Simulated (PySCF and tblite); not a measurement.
Results of a calculation; reference values are marked as such.
C4H10O, numbered as in [CH3:1][CH2:2][CH2:3][CH2:4][OH:5].

Search: ETKDG and KDG, MMFF94s, GFN2-xTB, 150 starts; geometries at PBE0-D3(BJ)/def2-SVP. Energies: PBE0-D3(BJ)/def2-TZVP (IEF-PCM, chloroform), with GFN2-xTB thermal terms (modes under about 100 cm⁻¹ blended into free rotors). Symmetry numbers and mirror images are counted. Conformers within 3 kcal/mol (GFN2-xTB free energy) were kept, 8 at most. (PySCF 2.14, tblite 0.8.)

Rotational constants are equilibrium values for the commonest isotopes; dipoles come from the energy level named and are polarised by its solvent model.

Torsions listed: C1–C2–C3–C4, C2–C3–C4–O5, C3–C4–O5–H5. Of a mirror pair one member is shown.

```csv
conformer,shape,symmetry
1,"180°, -178°, -60°",C1 (pair)
2,"-179°, -62°, 66°",C1 (pair)
3,"-176°, 58°, 61°",C1 (pair)
4,"64°, 55°, 59°",C1 (pair)
5,"-65°, 180°, 59°",C1 (pair)
6,"61°, 59°, -64°",C1 (pair)
```

Not shown: 2 more, 7.0 % in all.

(1) Give the rotational constants and dipole components.

The cap on conformers cut off some of the population, so the set may be incomplete.

## Answers

(1) 
```tsv
conformer	A (MHz)	B (MHz)	C (MHz)	abs μa (D)	abs μb (D)	abs μc (D)	κ	Ic−Ia−Ib (u Å²)
1	18688	1971	1874	1.42	0.20	1.35	-0.99	-13.7
2	12578	2364	2173	1.59	0.05	1.16	-0.96	-21.3
3	12243	2383	2200	0.68	1.15	1.27	-0.96	-23.6
4	8260	2992	2746	0.09	1.88	0.39	-0.91	-46.0
5	12425	2338	2151	1.08	1.53	0.84	-0.96	-21.9
6	8148	3038	2750	1.98	0.00	0.40	-0.89	-44.6
```

The run behind this (15 atoms in its input) took 4.1 min of wall time on one thread of Arm Neoverse V2. The host was shared with other jobs.
